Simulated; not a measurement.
Structure relaxation of NiS₃

Level of theory: DFT PBE, scalar-relativistic, plane waves, PAW. Cutoff 420 eV, Γ-centred k mesh, Gaussian smearing, no spin polarisation in the final step.

The start puts NiS₃ on the BiF3 (D0_3) structure type (Fm-3m, No. 225), with Ni in place of Bi, S in place of F, at a guessed volume.

```xyz
4
Lattice="0.0000 3.4655 3.4655 3.4655 0.0000 3.4655 3.4655 3.4655 0.0000" Properties=species:S:1:pos:R:3 pbc="T T T"
Ni    0.0000    0.0000    0.0000
S     3.4655    3.4655    3.4655
S     1.7327    1.7327    1.7327
S     5.1982    5.1982    5.1982
```

Cell and atoms relax at zero pressure; the relaxation can't lower the symmetry of the start. After a coarse first stage the cell is made exact in the group found at 0.06 Å.

The zero of energy is the elements' standard structures at the same level; no fitted shifts are applied.

Problem. What does it relax into?

Solution. It keeps Fm-3m (No. 225). The result has the BiF3 (D0_3) structure. Conventional cell: a = 6.087 Å. Ni is coordinated by 8 S at 2.64 Å and 6 S at 3.04 Å; S on Wyckoff site b (1 atom of the primitive cell) has 8 S at 2.64 Å and 6 Ni at 3.04 Å; S on Wyckoff site c (2 atoms of the primitive cell) is coordinated by 4 Ni at 2.64 Å, 4 S at 2.64 Å and 6 S at 3.04 Å.

```
Ni S
1.0
     0.00000    3.04364    3.04364
     3.04364    0.00000    3.04364
     3.04364    3.04364    0.00000
Ni S
1 3
Direct
  0.00000 0.00000 0.00000
  0.50000 0.50000 0.50000
  0.25000 0.25000 0.25000
  0.75000 0.75000 0.75000
```

Problem. What are its volume, energy, density and gap?

Solution. The volume per atom is 14.10 Å³, the density is 4.56 g/cm³ and the energy over the elements is 0.81 eV/atom. The gap on the 14×14×14 mesh is 0 eV (a metal).

The final run used a 14×14×14 mesh on its 4-atom cell and 0.10 eV smearing. The k mesh leaves about 4 meV/atom of noise in metals. A structure relaxed within its symmetry needn't be a true minimum.

Cost: 4 runs of about 1.2 core-minutes in all, on Arm Neoverse V1 (shared hosts).